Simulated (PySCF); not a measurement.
Ethyl vinyl ether, C₄H₈O.
SMILES with atom numbers: `[CH2:1]=[CH:2][O:3][CH2:4][CH3:5]` (hydrogens: H6, H7 on C1; H8 on C2; H9, H10 on C4; H11, H12, H13 on C5)

The same species was optimised twice, with GFN2-xTB and with PBE0-D3(BJ)/def2-SVP (PySCF), and the same property calculations (PySCF, gas phase) were run on both structures.

```csv
coordinate,GFN2-xTB,PBE0-D3(BJ)/def2-SVP,change
C1–H7 (Å),1.073,1.090,+0.017
C1–H6 (Å),1.075,1.091,+0.016
C1=C2 (Å),1.324,1.339,+0.015
C5–H11 (Å),1.086,1.100,+0.014
C5–H12 (Å),1.087,1.100,+0.013
C5–H13 (Å),1.087,1.100,+0.013
C2–H8 (Å),1.082,1.095,+0.013
C4–C5 (Å),1.520,1.508,-0.012
C2–O3 (Å),1.351,1.340,-0.011
C4–H9 (Å),1.099,1.107,+0.008
C4–H10 (Å),1.099,1.107,+0.008
O3–C4 (Å),1.415,1.409,-0.006
H9–C4–H10 (°),108.4,107.0,-1.4
H6–C1–H7 (°),116.6,117.7,+1.1
C2–C1–H7 (°),119.9,118.8,-1.1
O3–C2–H8 (°),109.4,110.3,+0.9
H11–C5–H12 (°),109.2,108.4,-0.8
H11–C5–H13 (°),109.2,108.5,-0.7
C4–C5–H12 (°),109.9,110.6,+0.7
C5–C4–H10 (°),110.4,111.1,+0.7
C1–C2–O3–C4 (°),0,0,0
C2–O3–C4–C5 (°),180,180,0
```

Rotational constants: A = 16875, B = 2790, C = 2468 MHz (GFN2-xTB) against A = 16643, B = 2818, C = 2485 MHz (PBE0-D3(BJ)/def2-SVP). Point groups within 0.08 Å: Cs and Cs. Atoms that the bonding makes alike are paired by their places after alignment.

On the GFN2-xTB structure: HOMO (eV) -6.70 [PBE0/pcSseg-1]; LUMO (eV) 1.07 [PBE0/pcSseg-1]; dipole (D) 1.02 [PBE0/pcSseg-1]; GIAO shielding of C1 (ppm) 100.2 [PBE0/pcSseg-1]; GIAO shielding of C2 (ppm) 26.7 [PBE0/pcSseg-1]; GIAO shielding of O3 (ppm) 190.2 [PBE0/pcSseg-1]; GIAO shielding of C4 (ppm) 122.5 [PBE0/pcSseg-1]; GIAO shielding of C5 (ppm) 169.8 [PBE0/pcSseg-1].

Task: What do these properties become on the PBE0-D3(BJ)/def2-SVP structure?

Result: 
```json
{"property": "HOMO (eV)", "level": "PBE0/pcSseg-1", "on GFN2-xTB": "-6.70", "on PBE0-D3(BJ)/def2-SVP": "-6.64", "change": "+0.06"}
{"property": "LUMO (eV)", "level": "PBE0/pcSseg-1", "on GFN2-xTB": "1.07", "on PBE0-D3(BJ)/def2-SVP": "1.02", "change": "-0.05"}
{"property": "dipole (D)", "level": "PBE0/pcSseg-1", "on GFN2-xTB": "1.02", "on PBE0-D3(BJ)/def2-SVP": "1.01", "change": "-0.01"}
{"property": "energy, GFN2-xTB geometry as zero (kcal/mol)", "level": "PBE0/pcSseg-1", "on GFN2-xTB": "0.0", "on PBE0-D3(BJ)/def2-SVP": "-0.3", "change": "-0.3"}
{"property": "GIAO shielding of C1 (ppm)", "level": "PBE0/pcSseg-1", "on GFN2-xTB": "100.2", "on PBE0-D3(BJ)/def2-SVP": "97.5", "change": "-2.7"}
{"property": "GIAO shielding of C2 (ppm)", "level": "PBE0/pcSseg-1", "on GFN2-xTB": "26.7", "on PBE0-D3(BJ)/def2-SVP": "25.2", "change": "-1.5"}
{"property": "GIAO shielding of O3 (ppm)", "level": "PBE0/pcSseg-1", "on GFN2-xTB": "190.2", "on PBE0-D3(BJ)/def2-SVP": "187.7", "change": "-2.5"}
{"property": "GIAO shielding of C4 (ppm)", "level": "PBE0/pcSseg-1", "on GFN2-xTB": "122.5", "on PBE0-D3(BJ)/def2-SVP": "122.3", "change": "-0.2"}
{"property": "GIAO shielding of C5 (ppm)", "level": "PBE0/pcSseg-1", "on GFN2-xTB": "169.8", "on PBE0-D3(BJ)/def2-SVP": "168.2", "change": "-1.6"}
```

The heavy atoms differ by 0.012 Å rms after alignment. Among all bonds C1–H6 and C1–H7 change most and about equally (+0.016 to +0.017 Å). Changes are differences of the printed values. Neither structure is proved a minimum here.

The values belong to the conformer `[CH2:1]=[CH:2][O:3][CH2:4][CH3:5]`: C1–C2–O3–C4 0°, C2–O3–C4–C5 180°.

Wall-clock times with 13 atoms in the input: PBE0/pcSseg-1 NMR shielding (2 runs), 5.4 to 8.9 s each; PBE0-D3(BJ)/def2-SVP geometry optimisation, 30 s. They ran on one thread (processor not recorded). This isn't a like-for-like benchmark.
